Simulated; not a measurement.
This geometry of C3H7NS (12 atoms, charge 0, multiplicity 1) is a first-order saddle point.

All numbers below come from RKS r2SCAN-D4/6-31G.

```xyz
12
Properties=species:S:1:pos:R:3
C -1.330 -0.474 0.694
N -0.288 0.547 0.799
C 0.806 0.704 0.015
C 0.999 -0.269 -1.117
S 1.916 1.978 0.318
H -2.310 -0.006 0.544
H -1.127 -1.130 -0.153
H -1.365 -1.082 1.605
H -0.376 1.227 1.548
H 1.909 -0.011 -1.656
H 0.153 -0.239 -1.819
H 1.090 -1.300 -0.745
```

(1) Which two structures does it join? (They come from a converged band through this point; their orientation in space is the band's.)

(2) How far does it lie above each of them?

Results:

(1) No bond is made or broken. The dihedral H7–C1–N2–H9 goes from 116 to -120°.

Image 0:

```xyz
12
Properties=species:S:1:pos:R:3
C -1.431 -0.316 0.453
N -0.444 0.762 0.516
C 0.803 0.728 -0.011
C 1.196 -0.544 -0.710
S 1.856 2.074 0.130
H -2.317 -0.005 1.011
H -1.729 -0.529 -0.582
H -1.043 -1.237 0.903
H -0.698 1.624 0.983
H 2.201 -0.440 -1.118
H 0.500 -0.779 -1.528
H 1.182 -1.395 -0.013
```

Image 10:

```xyz
12
Properties=species:S:1:pos:R:3
C -1.209 -0.543 0.777
N -0.207 0.520 0.860
C 0.790 0.743 -0.031
C 0.857 -0.197 -1.203
S 1.900 2.031 0.191
H -1.818 -0.449 -0.131
H -0.741 -1.534 0.783
H -1.866 -0.465 1.645
H -0.244 1.159 1.646
H 1.687 0.085 -1.849
H -0.075 -0.170 -1.785
H 1.003 -1.235 -0.868
```

(2) 0.027 eV above the first and 0.027 eV above the second. This is the barrier of this one path; another mechanism may lie lower. Limits of this set-up: no polarisation functions.

Run time: 2 min on 1 thread of AMD EPYC 9R45 96-Core Processor (Zen 5), with other jobs on the host, peak memory 0.17 GiB.
